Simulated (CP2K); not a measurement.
# SiH4 (silane) at PM6

Aim: the energy change on altering one bond length of SiH4 (silane) at PM6, from 2 runs. 

Program for the calculation: CP2K 2026.2.

3 further runs of the same task are left out: 2 that didn't finish, 1 set aside as unsound or not needed.

## (1) The system as given

The species is SiH4 (5 atoms), meant as a singlet with charge 0. As SMILES, `[SiH4]`. The coordinates come from a PBE0-D4/def2-TZVP relaxation.

Bond lengths: Si1–H2 1.485 Å, Si1–H3 1.485 Å, Si1–H4 1.485 Å, Si1–H5 1.485 Å. Angles: H2–Si1–H3 109.5°, H2–Si1–H4 109.5°, H2–Si1–H5 109.5°, H3–Si1–H4 109.5°, H3–Si1–H5 109.5°, H4–Si1–H5 109.5°.

## (2) The energy at PM6

molecule.xyz reads:

```xyz
5

Si     0.000000     0.000000    -0.000100
H      0.967600    -0.688400     0.890900
H     -1.331000     0.044900     0.656000
H     -0.105100    -0.740300    -1.282600
H      0.468500     1.383800    -0.264200
```

molecule.inp reads:

```
&GLOBAL
 PROJECT molecule
 RUN_TYPE ENERGY
 PRINT_LEVEL MEDIUM
&END GLOBAL

&FORCE_EVAL
 METHOD Quickstep
 &DFT
  CHARGE 0
  MULTIPLICITY 1
  &QS
   METHOD PM6
   EPS_DEFAULT 1.0E-10
   &SE
    &COULOMB
     CUTOFF [angstrom] 50
     RC_RANGE [angstrom] 0
    &END COULOMB
    &EXCHANGE
     CUTOFF [angstrom] 50
     RC_RANGE [angstrom] 0
    &END EXCHANGE
   &END SE
  &END QS
  &POISSON
   PERIODIC NONE
   POISSON_SOLVER ANALYTIC
  &END POISSON
  ! self-consistent field
  &SCF
   SCF_GUESS ATOMIC
   EPS_SCF 1.0E-07
   MAX_SCF 100
   &DIAGONALIZATION
    ALGORITHM STANDARD
   &END DIAGONALIZATION
   &MIXING
    METHOD DIRECT_P_MIXING
    ALPHA 0.4
   &END MIXING
  &END SCF
  ! extra output
  &PRINT
   &MOMENTS
    PERIODIC F
    REFERENCE COM
    MAX_MOMENT 1
   &END MOMENTS
   &MO ON
    ENERGIES T
    OCCUPATION_NUMBERS T
    NDIGITS 6
    &EACH
     QS_SCF 0
    &END EACH
    ADD_LAST NUMERIC
   &END MO
   &HIRSHFELD OFF
   &END HIRSHFELD
  &END PRINT
 &END DFT
 ! atoms, cell and kinds
 &SUBSYS
  ! vacuum box
  &CELL
   ABC [angstrom] 10.3 10.1 10.2
   PERIODIC NONE
  &END CELL
  &TOPOLOGY
   COORD_FILE_NAME molecule.xyz
   COORD_FILE_FORMAT XYZ
   &CENTER_COORDINATES
   &END CENTER_COORDINATES
  &END TOPOLOGY
 &END SUBSYS
&END FORCE_EVAL
```

On the command line:

```bash
$ OMP_NUM_THREADS=1 cp2k.psmp -i molecule.inp -o molecule.out
```

The program printed:

```text
CP2K| version string:                                       CP2K version 2026.2
[...]
 GLOBAL| Method name                                                        CP2K
[...]
 GLOBAL| Run type                                                         ENERGY
[...]
                             - Atoms:                                          5
[...]
                             - Spherical basis functions:                     13
[...]
 Number of electrons:                                                          8
[...]
     1 P_Mix/Diag. 0.40E+00    0.0     0.77333471        -2.7534133179 -2.75E+00
[...]
    13 DIIS/Diag.  0.83E-08    0.0     0.00000001        -4.6614170420 -8.74E-08
  *** SCF run converged in    13 steps ***
  Core-core repulsion energy [eV]:                            141.13016882046210
  Core Hamiltonian energy [eV]:                              -170.53268479525244
  Two-electron integral energy [eV]:                         -194.88218493866074
  Electronic energy [eV]:                                    -267.97377726458279
  Total energy [eV]:                                         -126.84360844412069
  Atomic reference energy [eV]:                               127.15375990639917
  Heat of formation [kcal/mol]:                                 7.15226319767882
[...]
 SE_DIPOLE| Moment [Debye]         -0.00001287      -0.00007644       0.00061143
 SE_DIPOLE| Derivative [a.u.]       0.00000000       0.00000000       0.00000000
 ENERGY| Total FORCE_EVAL ( QS ) energy [hartree]             -4.661417041954633
[...]
```

It took 0.88 s on 1 thread of Intel Xeon Platinum 8488C (Sapphire Rapids), shared host; peak memory 0.18 GiB.

## (3) The distorted shape, same level

molecule.xyz reads:

```xyz
5

Si    -0.374786    -1.106999     0.211172
H      0.592814    -1.795399     1.102172
H     -1.705786    -1.062099     0.867272
H     -0.479886    -1.847299    -1.071328
H      0.468500     1.383800    -0.264200
```

gas.inp reads:

```
&GLOBAL
   PROJECT_NAME gas
   RUN_TYPE ENERGY
   PRINT_LEVEL MEDIUM
&END GLOBAL
&FORCE_EVAL
   METHOD QS
   &DFT
      CHARGE 0
      MULTIPLICITY 1
      &QS
         METHOD PM6
         EPS_DEFAULT 1.0E-10
         &SE
            &COULOMB
               CUTOFF [angstrom] 50
               RC_RANGE [angstrom] 0
            &END COULOMB
            &EXCHANGE
               CUTOFF [angstrom] 50
               RC_RANGE [angstrom] 0
            &END EXCHANGE
         &END SE
      &END QS
      &POISSON
         PERIODIC NONE
         POISSON_SOLVER ANALYTIC
      &END POISSON
      &SCF
         SCF_GUESS ATOMIC
         EPS_SCF 1.0E-07
         MAX_SCF 100
         &DIAGONALIZATION
            ALGORITHM STANDARD
         &END DIAGONALIZATION
         &MIXING
            METHOD DIRECT_P_MIXING
            ALPHA 0.4
         &END MIXING
      &END SCF
      &PRINT
         &MOMENTS
            PERIODIC F
            REFERENCE COM
            MAX_MOMENT 1
         &END MOMENTS
         &MO ON
            ENERGIES T
            OCCUPATION_NUMBERS T
            NDIGITS 6
            &EACH
               QS_SCF 0
            &END EACH
            ADD_LAST NUMERIC
         &END MO
         &HIRSHFELD OFF
         &END HIRSHFELD
      &END PRINT
   &END DFT
   &SUBSYS
      &CELL
         ABC [angstrom] 10.3 11.2 10.2
         PERIODIC NONE
      &END CELL
      &TOPOLOGY
         COORD_FILE_NAME molecule.xyz
         COORD_FILE_FORMAT XYZ
         &CENTER_COORDINATES
         &END CENTER_COORDINATES
      &END TOPOLOGY
   &END SUBSYS
&END FORCE_EVAL
```

On the command line:

```bash
$ OMP_NUM_THREADS=1 cp2k.psmp gas.inp > gas.out
```

The program printed:

```text
CP2K| version string:                                       CP2K version 2026.2
[...]
 GLOBAL| Method name                                                        CP2K
[...]
 GLOBAL| Run type                                                         ENERGY
[...]
                             - Atoms:                                          5
[...]
                             - Spherical basis functions:                     13
[...]
 Number of electrons:                                                          8
[...]
     1 P_Mix/Diag. 0.40E+00    0.0     0.76319101        -2.8590861692 -2.86E+00
[...]
    16 DIIS/Diag.  0.71E-07    0.0     0.00000006        -4.5117149349 -1.55E-13
  *** SCF run converged in    16 steps ***
  Core-core repulsion energy [eV]:                            127.36776125673590
  Core Hamiltonian energy [eV]:                              -166.21322905843328
  Two-electron integral energy [eV]:                         -167.84907828856774
  Electronic energy [eV]:                                    -250.13776820271715
  Total energy [eV]:                                         -122.77000694598124
  Atomic reference energy [eV]:                               127.15375990639917
  Heat of formation [kcal/mol]:                               101.09175283642739
[...]
 SE_DIPOLE| Moment [Debye]         -0.20942186      -0.61855863       0.11847413
 SE_DIPOLE| Derivative [a.u.]       0.00000000       0.00000000       0.00000000
 ENERGY| Total FORCE_EVAL ( QS ) energy [hartree]             -4.511714934938934
[...]
```

Run time: 0.9 s. Hardware: 1 thread of Intel Xeon Platinum 8488C (Sapphire Rapids), shared host; peak memory 0.19 GiB.

## (4) Summary of results

Level: PM6.

| quantity | value |
| --- | --- |
| first shape: total energy | -4.66142 Eh |
| first shape: dipole moment | 0.00 D |
| first shape: HOMO energy | -11.76 eV |
| first shape: heat of formation | 7.2 kcal/mol |
| distorted shape: total energy | -4.51171 Eh |
| distorted shape: dipole moment | 0.66 D |
| distorted shape: HOMO energy | -8.44 eV |
| distorted shape: heat of formation | 101.1 kcal/mol |
| energy change with the Si1–H5 bond stretched from 1.485 to 2.672 Å | 4.074 eV |

In words: One bond (distorted shape) is far stretched, which a spin-restricted single reference describes badly. With the Si1–H5 bond stretched from 1.485 to 2.672 Å the energy rises by 4.07 eV (94 kcal/mol). The first shape isn't relaxed at this level, so the change isn't measured from a minimum. A restricted reference can't describe the breaking bond well at this length.
